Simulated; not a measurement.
Input file:

```yaml
crystal:
  periodic: [false, false, false]
  atoms:
    - {symbol: Al, position_ang: [0.084376, 0.005225, -1.737102]}
    - {symbol: N, position_ang: [-0.080498, 0.013599, -0.017109]}
    - {symbol: Ga, position_ang: [-0.003878, -0.018825, 1.754211]}
basis:
  gaussian: {orbitals: cc-pVDZ}
magnetization: {spin_polarized: true, initial_magnetization: 1}
hamiltonian: {xc: {name: wB97M-V}}
output: {orbitals: {seedname: orbitals}}
```

```sh
$ dft run in.yaml --threads 1 --pin off --events-out ev --progress --plain --max-ram 2393MiB
```

Output:

```
  # Of w^i u^j: cxij and so on, Table III.
  gx(w, u) = 1 - cx + cx01*u + cx10*w
  gss(w, u) = css00 + css04*u^4 + css10*w + css20*w^2 + css43*w^4*u^3
  gos(w, u) = cos00 + cos10*w + (cos20 + cos21*u)*w^2 + (cos60 + cos61*u)*w^6
      + integral(e_c_pw_mod_opposite_spin*gos(b97_w_opposite, b97_u_opposite)) + vv10(b, c)
642 factors; integrals over basis functions are off by at most 3.4e-4 eV
176 factors; integrals over basis functions are off by at most 2.0e-5 eV
mean field evaluation 1: about -60448.3914 eV, gradient 4.8e1 eV
mean field evaluation 2: about -60415.3999 eV, gradient 8.3e1 eV
mean field evaluation 4: about -60459.3328 eV, gradient 1.0e0 eV
mean field evaluation 8: about -60459.3598 eV, gradient 7.7e-2 eV
mean field evaluation 16: about -60459.3605 eV, gradient 2.6e-3 eV
mean field evaluation 32: about -60458.8493 eV, gradient 4.9e0 eV
mean field -60459.36054457 eV, -2221.8405191866 hartree, gradient 1.3e-5 eV, S^2 0.760952; 5 other end points of the search recorded, 0 dependent functions left out
reference -60459.36057979 eV, -2221.8405204809 hartree; 26, 25 occupied and 33, 34 virtual orbitals, 642 factors
Total energy: -60459.36057979 eV, -2221.8405204809 hartree
```

Ran on 1 thread of Arm Neoverse V1, shared host: 25 s wall, 0.27 GiB peak host memory.
